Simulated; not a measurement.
## [CH$_{3}$···H···S], triplet in cc-pVDZ: errors against UCCSDT(Q)

Geometry: a point of a hydrogen-transfer path between rigid fragments, not a stationary point.

```yaml
atoms:
  - { symbol: C, position_ang: [-1.8928, 0.0000, 0.0000] }
  - { symbol: H, position_ang: [-2.2560, 1.0273, 0.0000] }
  - { symbol: H, position_ang: [-2.2560, -0.5137, 0.8897] }
  - { symbol: H, position_ang: [-2.2560, -0.5137, -0.8897] }
  - { symbol: H, position_ang: [-0.4938, 0.0000, 0.0000] }
  - { symbol: S, position_ang: [0.9372, 0.0000, 0.0000] }
```

Basis cc-pVDZ. Correlated methods freeze the noble-gas cores, which leaves 14 electrons in 46 orbitals. Prefix R: restricted or restricted open-shell reference; prefix U: unrestricted. Active spaces: pair = (4e, 4o) about the gap.

Full CI isn't at hand for all of this; UCCSDT(Q) serves as the reference, and is uncertain by about the last step of the cluster series. The frozen core follows each run's orbitals, which can shift R against U totals by a few meV.

For open shells CISD is restricted-active-space CI with the open shells as a complete middle space.

* UHF ⟨S²⟩: 2.038
* T1 diagnostic (RCCSD): 0.0215
* largest doubles amplitude (RCCSD): 0.067
* T1 diagnostic (UCCSD): 0.0144

```json
{"level": "UHF", "E − E(RHF) (eV)": "-0.3378"}
{"level": "RMP2", "E − E(RHF) (eV)": "-7.4088"}
{"level": "UMP2", "E − E(RHF) (eV)": "-7.3279"}
{"level": "RCCSD", "E − E(RHF) (eV)": "-8.4697"}
{"level": "UCCSD", "E − E(RHF) (eV)": "-8.4791"}
{"level": "RCCSD(T)", "E − E(RHF) (eV)": "-8.6677"}
{"level": "UCCSD(T)", "E − E(RHF) (eV)": "-8.6660"}
```

Task: Estimate how far UCCSDT(Q) in cc-pVDZ lies from RCCSD(T). The table doesn't fix it; the size of (T) and the diagnostics are the guide.

Result: UCCSDT(Q) in cc-pVDZ lies 0.82 kcal/mol below RCCSD(T), which is 18 % of the (T) step (-4.56 kcal/mol). The diagnostics are small and one determinant leads, so the series closes fast and only a small part of (T) is left.

The other levels:

```
                level  E − E(UCCSDT(Q)) (kcal/mol)  share of correlation (%)  wall time
                 CISD                        22.75                     88.66        6 s
              BCCD(T)                         0.82                     99.59      4.7 s
               RCCSDT                         0.28                     99.86          –
               UCCSDT                         0.26                     99.87          –
            RCCSDT(Q)                         0.01                     99.99       79 s
  CASSCF (pair space)                       185.80                      7.42          –
  NEVPT2 (pair space)                        29.66                     85.22        3 s
  MRCISD (pair space)                        19.85                     90.11          –
MRCISD+Q (pair space)                         2.04                     98.99      3.3 s
```

The correlation energy at UCCSDT(Q), counted from RHF, is -8.703 eV. That run took 67 s on 1 thread of Arm Neoverse V1, shared host.

Times hold each run's SCF and search for its determinant on a shared host, so for small cases they say little of a method's own cost; they ran on 1 thread of Arm Neoverse V1.
